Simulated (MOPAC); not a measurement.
# MNDO run of C2HCl3 (SMILES ClC=C(Cl)Cl)

What is the vertical ionisation energy of C2HCl3 at MNDO? 

Program for the calculation: MOPAC 23.2.5.

16 further runs of the same task are left out: 16 set aside as unsound or not needed.

**1. The system as given**

C2HCl3 has 6 atoms, charge 0, and is taken as a singlet. SMILES: `ClC=C(Cl)Cl`. Geometry: optimised at MNDO.

Bond lengths: Cl1–C2 1.740 Å, C2–C3 1.343 Å, C3–Cl4 1.734 Å, C3–Cl5 1.743 Å, C2–H6 1.089 Å. Angles: Cl1–C2–C3 124.2°, C2–C3–Cl4 125.8°, C2–C3–Cl5 120.9°, Cl4–C3–Cl5 113.3°, Cl1–C2–H6 111.8°, C3–C2–H6 124.1°.

**2. Vibrational wavenumbers at MNDO**

c2hcl3.mop

```
singlet force thermo mndo aux(precision=6) threads=1
C2HCl3

Cl    -0.077595 +1    -1.886040 +1     1.113657 +1
C      0.277378 +1    -0.251517 +1     0.635145 +1
C     -0.167610 +1     0.315933 +1    -0.497753 +1
Cl    -1.166983 +1    -0.449831 +1    -1.690727 +1
Cl     0.240684 +1     1.962944 +1    -0.894435 +1
H      0.904901 +1     0.256209 +1     1.366165 +1
```

Started as:

```sh
$ mopac c2hcl3.mop
```

c2hcl3.out:

```text
MOPAC v23.2.5
MNDO CALCULATION RESULTS
[...]
           Empirical Formula: C2 H Cl3  =     6 atoms
      MOLECULAR POINT GROUP   :   Cs
[...]
 DIPOLE           X         Y         Z       TOTAL
 POINT-CHG.     0.240    -1.094    -0.000     1.119
 HYBRID         0.040    -0.002     0.000     0.040
 SUM            0.280    -1.096    -0.000     1.131
          GRADIENT NORM =   0.10147
[...]
          ZERO POINT ENERGY      16.725 KCAL/MOL
[...]
 FREQUENCY           159.46         C 2 -- C 3         +23.9% (172.5%)      0.1%
[...]
 FREQUENCY           179.10         Cl1 -- C 2         +44.7% (213.3%)      0.0%
[...]
 FREQUENCY          1086.11         C 3 -- Cl5         +33.8% ( 90.5%)     89.9%
[...]
 FREQUENCY          1304.29         C 2 -- H 6         +69.8% ( 91.6%)      0.5%
[...]
 FREQUENCY          1790.66         C 2 -- C 3         +45.7% (100.0%)     99.7%
[...]
 FREQUENCY          3397.25         C 2 -- H 6         +98.0% (100.0%)    100.0%
[...]
   TEMP. (K)   PARTITION FUNCTION   H.O.F.    ENTHALPY  HEAT CAPACITY ENTROPY
                                   KCAL/MOL   CAL/MOLE    CAL/K/MOL  CAL/K/MOL
 298.00  VIB.     0.6161D+01                  1546.5563    10.3609     8.8029
         ROT.     0.3592D+06                   888.2803     2.9808    28.4003
         INT.     0.2213D+07                  2434.8366    13.3417    37.2032
         TRA.     0.1456D+28                  1480.4672     4.9680    40.5295
         TOT.                       -6.430    3915.3038    18.3097    77.7327
 200.00  VIB.     0.2632D+01                   672.2465     7.3934     5.2845
         ROT.     0.1975D+06                   596.1613     2.9808    27.2116
[...]
           FORCE CONSTANT IN CARTESIAN COORDINATES (Millidynes/A)
    ATOM   CHEMICAL       X               Y               Z
   NUMBER   SYMBOL  FORCE CONSTANT  FORCE CONSTANT  FORCE CONSTANT
      1      Cl        5.783055        0.479090        0.159200
      2       C        9.769969       12.956687        1.869565
      3       C        9.147360       11.839488        1.547201
      4      Cl        1.157030        5.251355        0.169816
      5      Cl        5.708189        0.544641        0.164115
      6       H        1.636351        5.669751        0.364136
[...]
 * JOB ENDED NORMALLY *
[...]
```

Run time: 0.1 s. Hardware: 1 thread of Arm Neoverse N1, shared host.

**3. The doublet cation: a single-point energy at MNDO**

c2hcl3.mop

```
1SCF DISP DOUBLET CHARGE=1 UHF MNDO THREADS=1 AUX(PRECISION=6)
job C2HCl3

Cl -0.077595 1 -1.886040 1 1.113657 1
C 0.277378 1 -0.251517 1 0.635145 1
C -0.167610 1 0.315933 1 -0.497753 1
Cl -1.166983 1 -0.449831 1 -1.690727 1
Cl 0.240684 1 1.962944 1 -0.894435 1
H 0.904901 1 0.256209 1 1.366165 1
```

Started as:

```sh
$ mopac c2hcl3.mop
```

c2hcl3.out:

```text
MOPAC v23.2.5
MNDO CALCULATION RESULTS
[...]
           Empirical Formula: C2 H Cl3  =     6 atoms
      MOLECULAR POINT GROUP   :   Cs
[...]
     SCF FIELD WAS ACHIEVED
[...]
                              SUM =        230.30559 KCAL/MOL = FINAL HEAT OF FORMATION
          TOTAL ENERGY            =      -1323.12521 EV
          ELECTRONIC ENERGY       =      -3237.19069 EV
          CORE-CORE REPULSION     =       1914.06548 EV
          COSMO AREA              =        130.94 SQUARE ANGSTROMS
          COSMO VOLUME            =        120.29 CUBIC ANGSTROMS
          IONIZATION POTENTIAL    =         17.248172 EV
          ALPHA SOMO LUMO (EV)    =        -17.248 -7.818
          BETA  SOMO LUMO (EV)    =        -18.455 -9.851
          NO. OF ALPHA ELECTRONS  =         15
          NO. OF BETA  ELECTRONS  =         14
          MOLECULAR WEIGHT        =        131.3889         POINT GROUP:  Cs
[...]
                             CARTESIAN COORDINATES
   1   Cl       -0.077595000    -1.886040000     1.113657000
   2    C        0.277378000    -0.251517000     0.635145000
   3    C       -0.167610000     0.315933000    -0.497753000
   4   Cl       -1.166983000    -0.449831000    -1.690727000
   5   Cl        0.240684000     1.962944000    -0.894435000
   6    H        0.904901000     0.256209000     1.366165000
           Empirical Formula: C2 H Cl3  =     6 atoms
      MOLECULAR POINT GROUP   :   Cs
[...]
              NET ATOMIC CHARGES AND DIPOLE CONTRIBUTIONS
  ATOM NO.   TYPE          CHARGE      No. of ELECS.   s-Pop       p-Pop
    1         Cl           0.150037        6.8500     1.98639     4.86357
    2          C           0.196503        3.8035     1.26235     2.54114
    3          C           0.162781        3.8372     1.26034     2.57688
    4         Cl           0.168004        6.8320     1.98630     4.84570
    5         Cl           0.154343        6.8457     1.98679     4.85886
    6          H           0.168333        0.8317     0.83167
 DIPOLE           X         Y         Z       TOTAL
 POINT-CHG.     1.263     0.395     1.887     2.304
 HYBRID         0.022     0.029     0.018     0.040
 SUM            1.284     0.424     1.904     2.336
[...]
                    (S**2)  =    0.752600
[...]
 * JOB ENDED NORMALLY *
[...]
```

Wall time 0.04 s (1 thread of Arm Neoverse N1, shared host).

**4. Outcome**

Level: MNDO.

| quantity | value |
| --- | --- |
| run 2, MNDO: heat of formation | -6.4 kcal/mol |
| run 2, MNDO: lowest harmonic wavenumber | 159 cm⁻¹ |
| run 2, MNDO: highest harmonic wavenumber | 3397 cm⁻¹ |
| run 2, MNDO: zero-point energy | 70.0 kJ/mol |
| doublet cation: total energy | -48.62395 Eh |
| doublet cation: HOMO energy (over α and β) | -17.25 eV |
| doublet cation: LUMO energy (over α and β) | -9.85 eV |
| doublet cation: heat of formation | 230.3 kcal/mol |
| doublet cation: ⟨S²⟩ | 0.753 |
| vertical ionisation energy (to the doublet cation) | 10.266 eV |

In words: The vertical ionisation energy comes to 10.27 eV (991 kJ/mol). All 12 modes (run 2, MNDO) are real, so the shape is a minimum at this level.
